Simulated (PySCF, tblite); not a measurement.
# C5H5P: protonation, NMR shifts, part 2 of 4

tblite 0.8.0 and PySCF 2.14.0. Atoms count from 0. The steps go on from the part before.

### 13 Single point (C5H6P+, c1cc[pH+]cc1): wB97X-D3(BJ)/def2-TZVP in toluene

Geometry: PBE0-D3(BJ)/def2-SVP.

Job settings and geometry (Å):

```
{"job": {"kind": "sp", "xc": "wB97X", "basis": "def2-TZVP", "d3": "d3bj", "grid": 2, "solvent": "toluene"}, "charge": 1, "multiplicity": 1}
C     -0.260049     1.122932     0.138324
C     -1.302219     0.206407    -0.046159
C     -1.120489    -1.151241    -0.311022
P      0.475976    -1.706326    -0.408607
C      1.606666    -0.470444    -0.162695
C      1.102738     0.806844     0.084365
H     -0.530232     2.162342     0.338886
H     -2.331489     0.571041     0.019570
H     -1.965220    -1.831636    -0.448195
H      2.680616    -0.672392    -0.195967
H      1.828579     1.609305     0.244980
H      0.821824    -3.038476    -0.676426
```

The program printed:

```text
final grid: 100200 points
cycle   1  E = -535.4427890603  dE = -2.007e-04  |g| = 1.120e-02  |ddm| = 1.206e-01
cycle   2  E = -535.4428063635  dE = -1.730e-05  |g| = 9.149e-03  |ddm| = 2.563e-02
cycle   3  E = -535.4428294667  dE = -2.310e-05  |g| = 1.080e-03  |ddm| = 7.853e-03
cycle   4  E = -535.4428301262  dE = -6.594e-07  |g| = 5.402e-04  |ddm| = 3.129e-03
cycle   5  E = -535.4428302451  dE = -1.189e-07  |g| = 1.794e-04  |ddm| = 9.272e-04
cycle   6  E = -535.4428302689  dE = -2.386e-08  |g| = 5.555e-05  |ddm| = 5.254e-04
cycle   7  E = -535.4428302739  dE = -4.932e-09  |g| = 2.469e-05  |ddm| = 2.965e-04
converged SCF energy = -535.4428302739
```

It took 12 s on 1 thread of Arm Neoverse V1, shared host; peak memory 0.82 GiB.

### 14 Single point (C5H5P): wB97X-D3(BJ)/def2-TZVP in chloroform

Geometry: PBE0-D3(BJ)/def2-SVP.

Job settings and geometry (Å):

```
{"job": {"kind": "sp", "xc": "wB97X", "basis": "def2-TZVP", "d3": "d3bj", "grid": 2, "solvent": "chloroform"}, "charge": 0, "multiplicity": 1}
C     -0.250824     1.123488     0.051556
C     -1.298209     0.203816    -0.021186
C     -1.101078    -1.171687    -0.093298
P      0.442857    -1.969076    -0.104816
C      1.499135    -0.592883    -0.004779
C      1.089847     0.735395     0.059351
H     -0.489667     2.188578     0.105002
H     -2.323655     0.587751    -0.021701
H     -1.985873    -1.815197    -0.147736
H      2.574680    -0.800284     0.007551
H      1.853798     1.517539     0.119347
```

The program printed:

```text
final grid: 94832 points
cycle   1  E = -535.0672857053  dE = -3.205e-04  |g| = 9.508e-03  |ddm| = 1.254e-01
cycle   2  E = -535.0673244280  dE = -3.872e-05  |g| = 5.343e-03  |ddm| = 7.544e-02
cycle   3  E = -535.0673333100  dE = -8.882e-06  |g| = 1.502e-03  |ddm| = 1.915e-02
cycle   4  E = -535.0673353085  dE = -1.999e-06  |g| = 8.184e-04  |ddm| = 2.600e-02
cycle   5  E = -535.0673355738  dE = -2.653e-07  |g| = 1.788e-04  |ddm| = 6.823e-03
cycle   6  E = -535.0673356141  dE = -4.028e-08  |g| = 7.166e-05  |ddm| = 3.288e-03
cycle   7  E = -535.0673356223  dE = -8.190e-09  |g| = 4.518e-05  |ddm| = 8.163e-04
converged SCF energy = -535.0673356223
```

Run time: 11 s. Hardware: 1 thread of Arm Neoverse V1, shared host; peak memory 0.79 GiB.

### 15 Single point (C₅H₆P+, c1cc[pH+]cc1): wB97X-D3(BJ)/def2-TZVP in chloroform

Geometry: PBE0-D3(BJ)/def2-SVP.

Job settings and geometry (Å):

```
{"job": {"kind": "sp", "xc": "wB97X", "basis": "def2-TZVP", "d3": "d3bj", "grid": 2, "solvent": "chloroform"}, "charge": 1, "multiplicity": 1}
C     -0.260049     1.122932     0.138324
C     -1.302219     0.206407    -0.046159
C     -1.120489    -1.151241    -0.311022
P      0.475976    -1.706326    -0.408607
C      1.606666    -0.470444    -0.162695
C      1.102738     0.806844     0.084365
H     -0.530232     2.162342     0.338886
H     -2.331489     0.571041     0.019570
H     -1.965220    -1.831636    -0.448195
H      2.680616    -0.672392    -0.195967
H      1.828579     1.609305     0.244980
H      0.821824    -3.038476    -0.676426
```

The program printed:

```text
final grid: 100200 points
cycle   1  E = -535.4619160560  dE = -4.633e-04  |g| = 1.599e-02  |ddm| = 1.742e-01
cycle   2  E = -535.4619637294  dE = -4.767e-05  |g| = 1.204e-02  |ddm| = 3.958e-02
cycle   3  E = -535.4620043656  dE = -4.064e-05  |g| = 1.900e-03  |ddm| = 1.096e-02
cycle   4  E = -535.4620067174  dE = -2.352e-06  |g| = 8.379e-04  |ddm| = 5.735e-03
cycle   5  E = -535.4620070240  dE = -3.066e-07  |g| = 2.790e-04  |ddm| = 1.496e-03
cycle   6  E = -535.4620070856  dE = -6.162e-08  |g| = 8.814e-05  |ddm| = 9.215e-04
cycle   7  E = -535.4620070985  dE = -1.286e-08  |g| = 3.562e-05  |ddm| = 5.226e-04
cycle   8  E = -535.4620070994  dE = -9.520e-10  |g| = 1.127e-05  |ddm| = 7.182e-05
converged SCF energy = -535.4620070994
```

Run time: 13 s. Hardware: 1 thread of Arm Neoverse V1, shared host; peak memory 0.82 GiB.

### 16 Relaxing the molecule with GFN2-xTB

This step treats C5H6P+, `C1=C[CH+]CP=C1`.

Job settings and geometry (Å):

```
{"job": {"kind": "relax", "xc": "GFN2-xTB", "basis": "xTB"}, "charge": 1, "multiplicity": 1}
C     -0.234600     1.117400     0.046300
C     -1.308900     0.212500    -0.044200
C     -1.083600    -1.179300    -0.090100
P      0.440400    -1.954500    -0.125400
C      1.495900    -0.596700     0.006600
C      1.078800     0.733700     0.050600
H     -0.489200     2.194400     0.094000
H     -2.312200     0.596800    -0.016700
H     -1.976900    -1.822000    -0.149000
H      2.565300    -0.803000     0.012900
H      1.846900     1.513600     0.112500
H     -0.724700    -1.211700    -1.080500
```

The program printed:

```text
step      E/eV     max force
  0    -428.39260    4.203
  1    -428.81234    1.436
  2    -428.92567    1.324
  3    -429.05895    0.884
  4    -429.12505    0.877
  5    -429.19369    0.736
  6    -429.24842    0.662
  7    -429.28386    0.507
  8    -429.31105    0.434
  9    -429.32990    0.315
 10    -429.34207    0.280
 11    -429.35363    0.276
 12    -429.36540    0.284
 13    -429.37593    0.278
 14    -429.38476    0.265
 15    -429.39256    0.259
 16    -429.39973    0.238
 17    -429.40583    0.170
 18    -429.41025    0.181
 19    -429.41341    0.138
 20    -429.41615    0.158
 21    -429.41859    0.146
 22    -429.42049    0.139
 23    -429.42206    0.153
 24    -429.42382    0.146
 25    -429.42612    0.152
 26    -429.42898    0.128
 27    -429.43217    0.162
 28    -429.43584    0.208
 29    -429.43979    0.263
 30    -429.44508    0.329
 31    -429.44977    0.206
 32    -429.45363    0.133
 33    -429.45449    0.108
 34    -429.45568    0.095
 35    -429.45703    0.085
 36    -429.45784    0.072
 37    -429.45832    0.052
 38    -429.45862    0.044
 39    -429.45902    0.073
 40    -429.45956    0.087
 41    -429.46017    0.083
 42    -429.46077    0.082
 43    -429.46138    0.064
 44    -429.46199    0.078
 45    -429.46249    0.065
 46    -429.46287    0.049
 47    -429.46321    0.071
 48    -429.46359    0.079
 49    -429.46390    0.050
 50    -429.46405    0.030
 51    -429.46409    0.013
 52    -429.46411    0.012
 53    -429.46414    0.011
 54    -429.46416    0.010
 55    -429.46417    0.013
 56    -429.46418    0.014
 57    -429.46419    0.009
```

Along the way: (not every step is listed)

| step | energy from step 0 (eV) | largest force (eV/Å) |
| --- | --- | --- |
| 0 | 0.0000 | 4.2025 |
| 1 | -0.4197 | 1.4357 |
| 2 | -0.5331 | 1.3236 |
| 3 | -0.6663 | 0.8836 |
| 4 | -0.7324 | 0.8771 |
| 5 | -0.8011 | 0.7358 |
| 6 | -0.8558 | 0.6623 |
| 7 | -0.8913 | 0.5068 |
| 8 | -0.9185 | 0.4339 |
| 12 | -0.9728 | 0.2844 |
| 16 | -1.0071 | 0.2378 |
| 20 | -1.0236 | 0.1579 |
| 24 | -1.0312 | 0.1462 |
| 28 | -1.0432 | 0.2078 |
| 32 | -1.0610 | 0.1334 |
| 36 | -1.0652 | 0.0723 |
| 40 | -1.0670 | 0.0866 |
| 44 | -1.0694 | 0.0781 |
| 48 | -1.0710 | 0.0789 |
| 52 | -1.0715 | 0.0122 |
| 53 | -1.0715 | 0.0110 |
| 54 | -1.0716 | 0.0098 |
| 55 | -1.0716 | 0.0132 |
| 56 | -1.0716 | 0.0141 |
| 57 | -1.0716 | 0.0091 |

Close pairs (by a distance rule), those that changed most:

| bond | before (Å) | after (Å) | change (Å) |
| --- | --- | --- | --- |
| P3–H11 | 1.680 | 2.405 | +0.725 |
| C2–P3 | 1.710 | 1.830 | +0.120 |
| C1–C2 | 1.411 | 1.467 | +0.057 |
| C0–C1 | 1.408 | 1.356 | -0.052 |
| C2–H11 | 1.054 | 1.103 | +0.049 |
| C0–C5 | 1.368 | 1.414 | +0.045 |
| C0–H6 | 1.108 | 1.080 | -0.028 |
| C4–C5 | 1.395 | 1.374 | -0.021 |

The end geometry stands in the next job.

### 17 Harmonic vibrations with GFN2-xTB

Job settings and geometry (Å):

```
{"job": {"kind": "ir", "xc": "GFN2-xTB", "basis": "xTB"}, "charge": 1, "multiplicity": 1}
C     -0.231782     1.129958     0.052879
C     -1.240179     0.257251    -0.191940
C     -1.064452    -1.188195    -0.373404
P      0.593798    -1.956874    -0.280579
C      1.577421    -0.556771     0.035357
C      1.120721     0.732958     0.161061
H     -0.456570     2.178972     0.173297
H     -2.255249     0.625096    -0.263443
H     -1.717816    -1.718867     0.338885
H      2.641902    -0.731059     0.140678
H      1.844701     1.513444     0.358940
H     -1.515362    -1.484856    -1.334918
```

The program printed:

```text
mode    cm-1     km/mol
  1     124.4     17.65
  2     204.6      0.42
  3     377.2      8.10
  4     410.8      0.06
  5     495.9      3.96
  6     607.9     45.47
  7     705.9     15.28
  8     721.5     17.42
  9     812.9     24.94
 10     833.7      0.01
 11     857.9      0.82
 12     925.7      0.17
 13     944.9      2.23
 14     985.8     11.68
 15     998.4      1.47
 16    1076.6      5.94
 17    1179.2      4.60
 18    1200.1      3.56
 19    1247.7      6.88
 20    1271.0    151.06
 21    1304.0     16.06
 22    1370.5     28.76
 23    1478.2    116.55
 24    1577.1     47.41
 25    2841.5     34.33
 26    2896.9     39.35
 27    3047.1      7.76
 28    3064.5      1.94
 29    3067.1      2.94
 30    3103.8      2.29
ZPE 237.655  H(298)-E 255.358  G(298)-E 160.175 kJ/mol  S 319.24 J/(mol K)
```

Which atoms move in the most intense modes:

| cm⁻¹ | km/mol | atoms |
| --- | --- | --- |
| 608 | 45.5 | C2 26 %, H7 14 %, H8 12 %, H11 12 % |
| 813 | 24.9 | P3 26 %, C5 22 %, C4 16 %, C1 10 % |
| 1271 | 151.1 | H11 45 %, H8 45 % |
| 1370 | 28.8 | C1 19 %, C4 19 %, H6 19 %, H7 11 % |
| 1478 | 116.5 | C5 51 %, C0 24 %, C4 16 % |
| 1577 | 47.4 | C1 38 %, C0 36 % |
| 2842 | 34.3 | H8 46 %, H11 46 % |
| 2897 | 39.4 | H11 48 %, H8 47 % |

### 18 Optimising the geometry at PBE0-D3(BJ)/def2-SVP

This step treats C₅H₆P+, `C1=C[CH+]CP=C1`.

The job, as its differences from that of step 17:

```diff
@@ -1,2 +1,2 @@
-{"job": {"kind": "ir", "xc": "GFN2-xTB", "basis": "xTB"}, "charge": 1, "multiplicity": 1}
+{"job": {"xc": "PBE0", "basis": "def2-SVP", "d3": "d3bj", "grid": 1, "kind": "geom"}, "charge": 1, "multiplicity": 1}
 C     -0.231782     1.129958     0.052879
```

The program printed:

```text
step   0  E = -534.57851198  max force = 0.026922
step   1  E = -534.58042910  max force = 0.003421
step   2  E = -534.58042645  max force = 0.001369
step   3  E = -534.58046733  max force = 0.001279
step   4  E = -534.58047322  max force = 0.000433
optimisation converged
```

It took 25 s on 1 thread of Arm Neoverse V1, shared host; peak memory 0.58 GiB.

The steps of the relaxation:

| step | energy from step 0 (eV) | largest force component (eV/Å) |
| --- | --- | --- |
| 0 | 0.0000 | 1.3844 |
| 1 | -0.0522 | 0.1759 |
| 2 | -0.0521 | 0.0704 |
| 3 | -0.0532 | 0.0658 |
| 4 | -0.0534 | 0.0223 |

Close pairs (by a distance rule), those that changed most:

| bond | before (Å) | after (Å) | change (Å) |
| --- | --- | --- | --- |
| C4–C5 | 1.374 | 1.400 | +0.026 |
| P3–C4 | 1.740 | 1.717 | -0.023 |
| C1–H7 | 1.082 | 1.096 | +0.014 |
| C5–H10 | 1.083 | 1.097 | +0.014 |
| C2–H8 | 1.103 | 1.116 | +0.014 |
| C2–H11 | 1.103 | 1.116 | +0.014 |
| C0–C1 | 1.356 | 1.369 | +0.013 |
| C0–H6 | 1.080 | 1.092 | +0.013 |

The next job starts from the end point, and lists it.

| at the end point | value |
| --- | --- |
| point group (found at 0.08 Å tolerance) | Cs |
| rotational constants (GHz, main isotopes) | 4.860, 3.311, 1.992 |

### 19 Harmonic vibrations (C5H6P+, C1=C[CH+]CP=C1): PBE0-D3(BJ)/def2-SVP

Job settings and geometry (Å):

```
{"job": {"xc": "PBE0", "basis": "def2-SVP", "d3": "d3bj", "grid": 2, "kind": "hessian"}, "charge": 1, "multiplicity": 1}
C     -0.243679     1.152090     0.049593
C     -1.252919     0.259510    -0.191590
C     -1.040958    -1.177956    -0.358879
P      0.603933    -1.956764    -0.270034
C      1.575436    -0.572681     0.026953
C      1.105278     0.740595     0.151540
H     -0.475391     2.212832     0.166925
H     -2.283836     0.624388    -0.265438
H     -1.697101    -1.736618     0.350629
H      2.653867    -0.737618     0.131399
H      1.849304     1.522190     0.346544
H     -1.502776    -1.514437    -1.317772
```

The program printed:

```text
coarse grid: 10776 points
cycle   1  E = -534.4969953477  dE =  1.026e+00  |g| = 2.357e-01  |ddm| = 3.874e+00
cycle   2  E = -534.4863655975  dE =  1.063e-02  |g| = 2.933e-01  |ddm| = 6.839e-01
cycle   3  E = -534.5118592624  dE = -2.549e-02  |g| = 7.728e-02  |ddm| = 4.422e-01
cycle   4  E = -534.5136286264  dE = -1.769e-03  |g| = 2.927e-02  |ddm| = 1.291e-01
cycle   5  E = -534.5138501376  dE = -2.215e-04  |g| = 6.136e-03  |ddm| = 3.227e-02
cycle   6  E = -534.5138591176  dE = -8.980e-06  |g| = 2.864e-03  |ddm| = 9.292e-03
final grid: 100200 points
cycle   7  E = -534.5804398395  dE = -5.114e-06  |g| = 9.707e-03  |ddm| = 2.772e-02
cycle   8  E = -534.5803800076  dE =  5.983e-05  |g| = 1.678e-02  |ddm| = 2.963e-02
cycle   9  E = -534.5804677747  dE = -8.777e-05  |g| = 1.267e-03  |ddm| = 2.159e-02
cycle  10  E = -534.5804682965  dE = -5.217e-07  |g| = 3.189e-04  |ddm| = 2.017e-03
cycle  11  E = -534.5804683229  dE = -2.646e-08  |g| = 1.131e-04  |ddm| = 4.743e-04
cycle  12  E = -534.5804683263  dE = -3.410e-09  |g| = 3.828e-05  |ddm| = 1.552e-04
cycle  13  E = -534.5804683267  dE = -3.307e-10  |g| = 1.926e-05  |ddm| = 5.567e-05
cycle  14  E = -534.5804683268  dE = -1.156e-10  |g| = 3.949e-06  |ddm| = 3.062e-05
cycle  15  E = -534.5804683268  dE = -3.865e-12  |g| = 1.534e-06  |ddm| = 4.062e-06
converged SCF energy = -534.5804683268

mode    cm-1
  1      85.7
  2     240.3
  3     359.6
  4     445.6
  5     528.3
  6     594.7
  7     684.3
  8     773.7
  9     818.0
 10     868.2
 11     905.8
 12     960.9
 13    1000.9
 14    1059.3
 15    1063.9
 16    1098.4
 17    1184.0
 18    1213.5
 19    1233.7
 20    1312.7
 21    1393.7
 22    1443.9
 23    1569.1
 24    1635.3
 25    2977.9
 26    2995.2
 27    3195.4
 28    3203.8
 29    3208.5
 30    3241.0
ZPE 247.000  H(298)-E 264.484  G(298)-E 169.582 kJ/mol  S 318.30 J/(mol K)
```

Wall time 3.6 min (1 thread of Arm Neoverse V1, shared host); peak memory 1.7 GiB.

Zero-point energy 247.00 kJ/mol (xTB gave 237.66).

### 20 Single point (C₅H₆P+, C1=C[CH+]CP=C1): wB97X-D3(BJ)/def2-TZVP

Geometry: PBE0-D3(BJ)/def2-SVP.

The job, as its differences from that of step 19:

```diff
@@ -1,2 +1,2 @@
-{"job": {"xc": "PBE0", "basis": "def2-SVP", "d3": "d3bj", "grid": 2, "kind": "hessian"}, "charge": 1, "multiplicity": 1}
+{"job": {"kind": "sp", "xc": "wB97X", "basis": "def2-TZVP", "d3": "d3bj", "grid": 2}, "charge": 1, "multiplicity": 1}
 C     -0.243679     1.152090     0.049593
```

The program printed:

```text
coarse grid: 10776 points
cycle   1  E = -535.3411831455  dE =  1.382e+00  |g| = 3.195e-01  |ddm| = 2.840e+00
cycle   2  E = -535.3719333726  dE = -3.075e-02  |g| = 1.875e-01  |ddm| = 8.246e-01
cycle   3  E = -535.3798490990  dE = -7.916e-03  |g| = 5.651e-02  |ddm| = 2.411e-01
cycle   4  E = -535.3808813397  dE = -1.032e-03  |g| = 1.928e-02  |ddm| = 1.142e-01
cycle   5  E = -535.3809981209  dE = -1.168e-04  |g| = 4.438e-03  |ddm| = 4.299e-02
cycle   6  E = -535.3810223619  dE = -2.424e-05  |g| = 3.283e-03  |ddm| = 1.461e-02
cycle   7  E = -535.3810299364  dE = -7.574e-06  |g| = 1.366e-03  |ddm| = 6.809e-03
final grid: 100200 points
cycle   8  E = -535.3664244665  dE = -4.042e-05  |g| = 3.064e-03  |ddm| = 3.774e-02
cycle   9  E = -535.3664260338  dE = -1.567e-06  |g| = 2.872e-03  |ddm| = 4.744e-03
cycle  10  E = -535.3664281375  dE = -2.104e-06  |g| = 4.023e-04  |ddm| = 2.479e-03
cycle  11  E = -535.3664283429  dE = -2.054e-07  |g| = 2.517e-04  |ddm| = 1.260e-03
cycle  12  E = -535.3664284039  dE = -6.106e-08  |g| = 1.584e-04  |ddm| = 6.375e-04
cycle  13  E = -535.3664284293  dE = -2.535e-08  |g| = 4.199e-05  |ddm| = 5.706e-04
cycle  14  E = -535.3664284318  dE = -2.525e-09  |g| = 1.709e-05  |ddm| = 1.876e-04
converged SCF energy = -535.3664284318
```

Wall time 15 s (1 thread of Arm Neoverse V1, shared host); peak memory 0.75 GiB.

### 21 Single point (C₅H₆P+, C1=C[CH+]CP=C1): wB97X-D3(BJ)/def2-TZVP in toluene

Geometry: PBE0-D3(BJ)/def2-SVP.

The job, as its differences from that of step 20:

```diff
@@ -1,2 +1,2 @@
-{"job": {"kind": "sp", "xc": "wB97X", "basis": "def2-TZVP", "d3": "d3bj", "grid": 2}, "charge": 1, "multiplicity": 1}
+{"job": {"kind": "sp", "xc": "wB97X", "basis": "def2-TZVP", "d3": "d3bj", "grid": 2, "solvent": "toluene"}, "charge": 1, "multiplicity": 1}
 C     -0.243679     1.152090     0.049593
```

The program printed:

```text
final grid: 100200 points
cycle   1  E = -535.4183474972  dE = -1.297e-04  |g| = 6.884e-03  |ddm| = 2.018e-01
cycle   2  E = -535.4183574487  dE = -9.952e-06  |g| = 5.403e-03  |ddm| = 5.571e-02
cycle   3  E = -535.4183651580  dE = -7.709e-06  |g| = 1.048e-03  |ddm| = 9.811e-03
cycle   4  E = -535.4183657011  dE = -5.431e-07  |g| = 3.999e-04  |ddm| = 1.176e-02
cycle   5  E = -535.4183657659  dE = -6.487e-08  |g| = 1.310e-04  |ddm| = 2.719e-03
cycle   6  E = -535.4183657734  dE = -7.470e-09  |g| = 3.597e-05  |ddm| = 5.833e-04
converged SCF energy = -535.4183657734
```

Run time: 11 s. Hardware: 1 thread of Arm Neoverse V1, shared host; peak memory 0.81 GiB.

### 22 Single point (C₅H₆P+, C1=C[CH+]CP=C1): wB97X-D3(BJ)/def2-TZVP in chloroform

Geometry: PBE0-D3(BJ)/def2-SVP.

The job, as its differences from that of step 21:

```diff
@@ -1,2 +1,2 @@
-{"job": {"kind": "sp", "xc": "wB97X", "basis": "def2-TZVP", "d3": "d3bj", "grid": 2, "solvent": "toluene"}, "charge": 1, "multiplicity": 1}
+{"job": {"kind": "sp", "xc": "wB97X", "basis": "def2-TZVP", "d3": "d3bj", "grid": 2, "solvent": "chloroform"}, "charge": 1, "multiplicity": 1}
 C     -0.243679     1.152090     0.049593
```

The program printed:

```text
final grid: 100200 points
cycle   1  E = -535.4372282308  dE = -2.821e-04  |g| = 9.892e-03  |ddm| = 2.854e-01
cycle   2  E = -535.4372535100  dE = -2.528e-05  |g| = 7.312e-03  |ddm| = 8.239e-02
cycle   3  E = -535.4372680617  dE = -1.455e-05  |g| = 1.686e-03  |ddm| = 1.572e-02
cycle   4  E = -535.4372696358  dE = -1.574e-06  |g| = 5.669e-04  |ddm| = 1.969e-02
cycle   5  E = -535.4372697780  dE = -1.422e-07  |g| = 2.006e-04  |ddm| = 3.753e-03
cycle   6  E = -535.4372697971  dE = -1.907e-08  |g| = 5.693e-05  |ddm| = 8.334e-04
cycle   7  E = -535.4372698004  dE = -3.303e-09  |g| = 2.527e-05  |ddm| = 2.013e-04
converged SCF energy = -535.4372698004
```

It took 13 s on 1 thread of Arm Neoverse V1, shared host; peak memory 0.81 GiB.

### 23 Optimising the geometry with GFN2-xTB

This step treats C₅H₆P+, `C1=CP=C[CH+]C1`.

Job settings and geometry (Å):

```
{"job": {"kind": "relax", "xc": "GFN2-xTB", "basis": "xTB"}, "charge": 1, "multiplicity": 1}
C     -0.234600     1.117400     0.046300
C     -1.308900     0.212500    -0.044200
C     -1.083600    -1.179300    -0.090100
P      0.440400    -1.954500    -0.125400
C      1.495900    -0.596700     0.006600
C      1.078800     0.733700     0.050600
H     -0.489200     2.194400     0.094000
H     -2.312200     0.596800    -0.016700
H     -1.976900    -1.822000    -0.149000
H      2.565300    -0.803000     0.012900
H      1.846900     1.513600     0.112500
H     -0.154300     1.171400    -1.001900
```

The program printed:

```text
step      E/eV     max force
  0    -428.27723    4.878
  1    -428.69368    2.295
  2    -428.86007    1.586
  3    -429.04840    1.019
  4    -429.11412    0.952
  5    -429.16342    0.614
  6    -429.20996    0.540
  7    -429.24542    0.550
  8    -429.27643    0.500
  9    -429.29706    0.419
 10    -429.31917    0.343
 11    -429.34274    0.399
 12    -429.35939    0.320
 13    -429.36799    0.255
 14    -429.37357    0.183
 15    -429.37801    0.161
 16    -429.38253    0.161
 17    -429.38740    0.207
 18    -429.39189    0.218
 19    -429.39543    0.159
 20    -429.39789    0.166
 21    -429.39968    0.132
 22    -429.40126    0.167
 23    -429.40309    0.165
 24    -429.40539    0.136
 25    -429.40791    0.186
 26    -429.41028    0.180
 27    -429.41269    0.212
 28    -429.41560    0.192
 29    -429.41905    0.161
 30    -429.42217    0.167
 31    -429.42493    0.120
 32    -429.42671    0.121
 33    -429.42840    0.128
 34    -429.43008    0.130
 35    -429.43108    0.074
 36    -429.43147    0.049
 37    -429.43165    0.040
 38    -429.43180    0.038
 39    -429.43195    0.032
 40    -429.43202    0.023
 41    -429.43205    0.012
 42    -429.43206    0.006
```

Relaxation path: (not every step is listed)

| step | energy from step 0 (eV) | largest force (eV/Å) |
| --- | --- | --- |
| 0 | 0.0000 | 4.8783 |
| 1 | -0.4164 | 2.2948 |
| 2 | -0.5828 | 1.5859 |
| 3 | -0.7712 | 1.0192 |
| 4 | -0.8369 | 0.9522 |
| 5 | -0.8862 | 0.6141 |
| 6 | -0.9327 | 0.5404 |
| 7 | -0.9682 | 0.5499 |
| 8 | -0.9992 | 0.4998 |
| 10 | -1.0419 | 0.3432 |
| 12 | -1.0822 | 0.3196 |
| 14 | -1.0963 | 0.1828 |
| 16 | -1.1053 | 0.1607 |
| 18 | -1.1147 | 0.2180 |
| 20 | -1.1207 | 0.1664 |
| 22 | -1.1240 | 0.1675 |
| 24 | -1.1282 | 0.1359 |
| 26 | -1.1331 | 0.1798 |
| 28 | -1.1384 | 0.1918 |
| 30 | -1.1449 | 0.1674 |
| 32 | -1.1495 | 0.1205 |
| 34 | -1.1529 | 0.1299 |
| 36 | -1.1542 | 0.0489 |
| 37 | -1.1544 | 0.0401 |
| 38 | -1.1546 | 0.0377 |
| 39 | -1.1547 | 0.0319 |
| 40 | -1.1548 | 0.0229 |
| 41 | -1.1548 | 0.0122 |
| 42 | -1.1548 | 0.0065 |

Distances of close pairs at the start and the end, largest changes first:

| bond | before (Å) | after (Å) | change (Å) |
| --- | --- | --- | --- |
| C0–C5 | 1.368 | 1.466 | +0.098 |
| C1–C2 | 1.411 | 1.352 | -0.059 |
| C0–C1 | 1.408 | 1.466 | +0.059 |
| C2–P3 | 1.710 | 1.766 | +0.056 |
| C0–H11 | 1.053 | 1.102 | +0.049 |
| C4–C5 | 1.395 | 1.352 | -0.043 |
| P3–C4 | 1.725 | 1.766 | +0.041 |
| C2–H8 | 1.102 | 1.083 | -0.019 |

The next job starts from the end point, and lists it.

[end of part 2 of 4]
